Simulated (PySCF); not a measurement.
Zinc-blende InSb, treated with LNO-CCSD(T) plus an MP2 correction for the truncated natural orbitals in PySCF (GTH pseudopotentials, Gaussian basis, DZ basis).

The same calculation (at the measured cell, 33.996 Å³/atom) with different numerical settings; throughout: k mesh 3×3×3:

```tsv
run	LNO threshold	total energy (eV/atom)	rough time
1	0.0001	-851.8593	30 core-min
2	3e-05	-851.8220	70 core-min
3	1e-05	-851.7976	20 core-h
```

In the column total energy (eV/atom) the first row differs from the last by -0.0617 and the next to last by -0.0244.

The last row is no converged limit: other settings stay fixed.
